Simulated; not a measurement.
Program: an electronic-structure code.

Input:

```yaml
crystal:
  periodic: [false, false, false]
  atoms:
    - { symbol: C, position_ang: [-0.67271, -0.618538, 0.399323] }
    - { symbol: C, position_ang: [0.514644, 0.216979, 0.022451] }
    - { symbol: Cl, position_ang: [1.932351, 0.187135, 1.066728] }
    - { symbol: C, position_ang: [0.59671, 0.991786, -1.047186] }
    - { symbol: O, position_ang: [0.663517, 1.673699, -1.992168] }
    - { symbol: H, position_ang: [-1.061544, -0.320159, 1.387238] }
    - { symbol: H, position_ang: [-1.481263, -0.502168, -0.338349] }
    - { symbol: H, position_ang: [-0.399405, -1.685936, 0.446162] }
magnetization:
  spin_polarized: true
basis:
  gaussian: { orbitals: def2-SVP }
hamiltonian:
  xc: b3lyp
  dispersion: d4
neb:
  order_check: false
  images: 5
  f_tol: 0.03
  max_iterations: 8
  spring: 0.5
  final_atoms:
    - { symbol: C, position_ang: [-0.67257804, -0.61845615, 0.39941782] }
    - { symbol: C, position_ang: [0.5146399, 0.21685274, 0.02248286] }
    - { symbol: Cl, position_ang: [1.93246995, 0.18724397, 1.06648121] }
    - { symbol: C, position_ang: [0.59684876, 0.99175832, -1.04692473] }
    - { symbol: O, position_ang: [0.66353533, 1.67346704, -1.99204363] }
    - { symbol: H, position_ang: [-1.06329961, -0.31863215, 1.38601258] }
    - { symbol: H, position_ang: [-0.39935188, -1.68558745, 0.44848023] }
    - { symbol: H, position_ang: [-1.47996442, -0.50384832, -0.33970735] }
  initial_path: idpp
  relax_end_points: true
```

Launched with:

```bash
$ dft run input.yaml --threads 2 --pin off --max-ram 3072MiB --backend cpu --events-out ev --progress --plain --runs-dir out
```

Task: What happens when this is run?

Result: The input was rejected before any iteration.

```
Error: invalid value for `basis.gaussian`: such a run doesn't read neb.relax_end_points; remove what it names
```

The B3LYP-D4/def2-SVP path search behind this (8 atoms in its input) lasted 0.03 s of wall time on 2 threads of Intel Xeon Platinum 8259CL (Skylake/Cascade Lake). The host was shared, so the time is rough. The program was a development build.
